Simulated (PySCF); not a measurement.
# One shape, several levels: SiH3Cl (SiClH3)

Aim: a comparison of 4 runs (r2SCAN/STO-3G, MP2/STO-3G, CCSDT/STO-3G, FCI/STO-3G) of SiH3Cl (SiClH3). 

The calculation is run with PySCF 2.14.0.

10 further runs of the same task are left out: 1 that didn't finish, 9 set aside as unsound or not needed.

## (1) The molecule

The species is SiH3Cl (5 atoms), meant as a singlet with charge 0. SMILES: `[H][Si]([H])([H])Cl`. The Si1–H4 distance was set to 4.083 Å, away from the relaxed value. At this shape a bond of the SMILES string is far longer than usual.

Bond lengths: Si1–Cl2 2.010 Å, Si1–H3 1.458 Å, Si1–H5 1.458 Å. Angles: Cl2–Si1–H3 108.3°, Cl2–Si1–H5 108.0°, H3–Si1–H5 110.8°.

## (2) A single-point energy at r2SCAN/STO-3G (run 1)

job.py reads:

```python
from pyscf import gto, dft

mol = gto.Mole()
mol.atom = [
    ('Si', (1.262156, -2.161218, 0.657312)),
    ('Cl', (1.272556, -2.183998, 2.667352)),
    ('H', (2.644196, -2.151948, 0.191812)),
    ('H', (-0.700750, 1.203700, -0.566480)),
    ('H', (0.569316, -3.359178, 0.196882)),
]
mol.spin = 0
mol.max_memory = 1860
mol.verbose = 4
mol.basis = 'sto-3g'
mol.charge = 0
mol.build()

mf = dft.RKS(mol)
mf.xc = 'r2scan'
mf.grids.level = 5
mf.conv_tol = 1e-10
mf.kernel()
if not mf.converged:
    mf = mf.newton().run(mf.mo_coeff, mf.mo_occ)

energy = mf.e_tot
print('E = %.10f Eh' % energy)
```

Run with:

```sh
$ OMP_NUM_THREADS=1 python job.py
```

The program printed:

```text
PySCF version 2.14.0

[... 95 lines left out ...]
SCF not converged.
SCF energy = -742.462327680234
[... 59 lines left out ...]
converged SCF energy = -742.856748955999
E = -742.8567489560 Eh
```

It took 27 s on 1 thread of Arm Neoverse V1, shared host; peak memory 0.27 GiB.

## (3) The energy at MP2/STO-3G (run 2)

run.py reads:

```python
from pyscf import gto, mp

mol = gto.Mole()
mol.atom = [
    ('Si', (1.262156, -2.161218, 0.657312)),
    ('Cl', (1.272556, -2.183998, 2.667352)),
    ('H', (2.644196, -2.151948, 0.191812)),
    ('H', (-0.700750, 1.203700, -0.566480)),
    ('H', (0.569316, -3.359178, 0.196882)),
]
mol.basis = 'sto-3g'
mol.verbose = 4
mol.max_memory = 1860
mol.spin = 0
mol.charge = 0
mol.build()

mf = mol.RHF()
mf.conv_tol = 1e-10
mf.kernel()
if not mf.converged:
    mf = mf.newton().run(mf.mo_coeff, mf.mo_occ)

pt = mp.MP2(mf, frozen=10).run()
e_tot = pt.e_tot
print(f'total energy: {e_tot:.8f} hartree')
```

Run with:

```sh
$ OMP_NUM_THREADS=1 python run.py
```

The program printed:

```text
PySCF version 2.14.0

[... 63 lines left out ...]
converged SCF energy = -741.5806561967
[... 1 line left out ...]
******** <class 'pyscf.mp.mp2.RMP2'> ********
nocc = 7, nmo = 11
frozen orbitals 10
E(RMP2) = -741.80496913832  E_corr = -0.22431294161903
E(SCS-RMP2) = -741.845364293785  E_corr = -0.264708097084735
E_corr(same-spin) = -0.00515473022088655
E_corr(oppo-spin) = -0.219158211398144
total energy: -741.80496914 hartree
```

Run time: 0.83 s. Hardware: 1 thread of Arm Neoverse V1, shared host; peak memory 0.12 GiB.

Run 3 isn't shown in full; the table further down has it.

## (4) The energy at FCI/STO-3G (run 4)

calc.py reads:

```python
from pyscf import gto, scf, mcscf
from pyscf import fci

mol = gto.Mole()
mol.atom = '''
Si     2.385129    -4.084110     1.242140
Cl     2.404782    -4.127158     5.040565
H      4.996806    -4.066592     0.362472
H     -1.324226     2.274663    -1.070492
H      1.075851    -6.347926     0.372053
'''
mol.verbose = 3
mol.unit = 'bohr'
mol.basis = 'sto-3g'
mol.max_memory = 1860
mol.spin = 0
mol.build()

myscf = scf.RHF(mol)
myscf.conv_tol = 1e-10
myscf.kernel()
if not myscf.converged:
    myscf = myscf.newton().run(myscf.mo_coeff, myscf.mo_occ)

cas = mcscf.CASCI(myscf, myscf.mo_coeff.shape[-1] - 10, (mol.nelec[0] - 10, mol.nelec[1] - 10))  # full CI above the frozen core
cas.fcisolver = fci.direct_spin0.FCI(mol)  # even spin states alone
cas.kernel()
print('<S^2> = %.4f' % cas.fcisolver.spin_square(cas.ci, cas.ncas, cas.nelecas)[0])
energy = cas.e_tot
print(f'total energy: {energy:.8f} hartree')
```

Run with:

```sh
$ OMP_NUM_THREADS=1 python calc.py
```

The program printed:

```text
converged SCF energy = -741.58065619412
CASCI E = -741.857451189670  E(CI) = -34.3857872937938  S^2 = 0.0000000
<S^2> = 0.0000
total energy: -741.85745119 hartree
```

Run time: 1.9 s. Hardware: 1 thread of Arm Neoverse V1, shared host; peak memory 0.14 GiB.

## (5) The series

```csv
run,level,integration grid,frozen core orbitals,energy (Eh),dipole moment (D) of the reference,HOMO energy (eV),LUMO energy (eV),wall time
1,r2SCAN/STO-3G,5,–,-742.856749,2.03,-2.55,-2.32,27 s
2,MP2/STO-3G,–,10,-741.804969,2.46,-3.71,0.41,0.83 s
3,CCSDT/STO-3G,–,10,-741.857192,2.46,-3.71,0.41,1.1 s
4,FCI/STO-3G,–,10,-741.857451,2.46,-3.71,0.41,1.9 s
```

## (6) Summary of results

```
                                           quantity          value
                                run 4: total energy  -741.85745 Eh
        run 4: dipole moment (Hartree–Fock density)         2.46 D
         run 4: HOMO energy (Hartree–Fock orbitals)       -3.71 eV
         run 4: LUMO energy (Hartree–Fock orbitals)        0.41 eV
       run 4: HOMO–LUMO gap (Hartree–Fock orbitals)        4.12 eV
run 4: correlation energy (10 core orbitals frozen)     -276.8 mEh
```

Against full CI in this basis: MP2 +52.5 mEh; CCSDT +0.3 mEh. In runs 1, 2, 3, 4 the basis is minimal, so the values are rough. In runs 1, 2 a closed-shell determinant meets a far-stretched bond, which it describes badly. All runs together took 31 s, the longest 27 s.
